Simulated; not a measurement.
input.yaml

```yaml
crystal:
  periodic: [false, false, false]
  atoms:
    - { symbol: B, position_ang: [0.0, 0.0, 0.0] }
    - { symbol: O, position_ang: [0.0, 0.0, 1.76] }
    - { symbol: H, position_ang: [-0.9095, -0.2814, 2.0971] }
    - { symbol: H, position_ang: [1.0305, 0.0, -0.595] }
    - { symbol: H, position_ang: [-1.0305, 0.0, -0.595] }
    - { symbol: S, position_ang: [0.0982, 2.076, 0.6906] }
    - { symbol: H, position_ang: [0.6507, 2.1151, 1.9763] }
    - { symbol: H, position_ang: [0.0529, 1.1186, 1.6867] }
basis:
  gaussian: { orbitals: cc-pVDZ }
hamiltonian:
  xc: pbe0
relax:
  f_tol: 0.15
  max_steps: 25
  restrain:
    - { distance: [0, 5], at: 3.09, k: 30.0 }
    - { distance: [7, 1], at: 2.21, k: 30.0 }
    - { distance: [0, 1], at: 1.41, k: 30.0 }
    - { distance: [7, 5], at: 1.4, k: 30.0 }
```

Launched with:

```bash
$ dft run input.yaml --threads 1 --pin off --max-ram 2048MiB --backend cpu --events-out ev --progress --plain --runs-dir out
```

Hardware: 1 thread of Arm Neoverse V2, on a shared host.

Q: Roughly how long does this run take, and how much memory?

A: 31 s, with a peak of 0.14 GiB, for 13 ionic steps.
